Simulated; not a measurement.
A geometry optimisation was started from the structure below. [methanethiol]+ (intended: bonds C1–S2, C1–H3, C1–H4, C1–H5, S2–H6), torsions set: H3-C1-S2-H6 = 120 deg.

```xyz
6

C     -0.4528    -0.0897     0.2078
S      1.1763     0.7132     0.0946
H     -0.5447    -0.6019     1.1602
H     -1.1884     0.7053     0.1423
H     -0.5800    -0.7811    -0.6191
H      1.5895     0.0541    -0.9859
```
Charge +1, spin multiplicity 2.

Method: PBE/def2-TZVP, unrestricted.

After 15 energy evaluations the energy has fallen by 10.59 kJ/mol and the intended bonds are there. The end point (Cs): minimum. The set torsions now read 58°.

Final geometry:
Bonds (Å): C1–S2 1.770, C1–H3 1.108, C1–H4 1.096, C1–H5 1.108, S2–H6 1.370; angles (°): S2–C1–H3 109.1, S2–C1–H4 108.3, S2–C1–H5 109.1, H3–C1–H4 111.7, H3–C1–H5 106.9, H4–C1–H5 111.7, C1–S2–H6 98.3.

At the end point <S²> = 0.75. Bonds are judged by distance (1.2 times the sum of covalent radii, 1.32 for bridging hydrogen, 1.5 where pieces are held stiffly; atoms across a flat four-ring of two O, N, S or halogen bridges, and doubly bridged s-block atoms, are not joined).
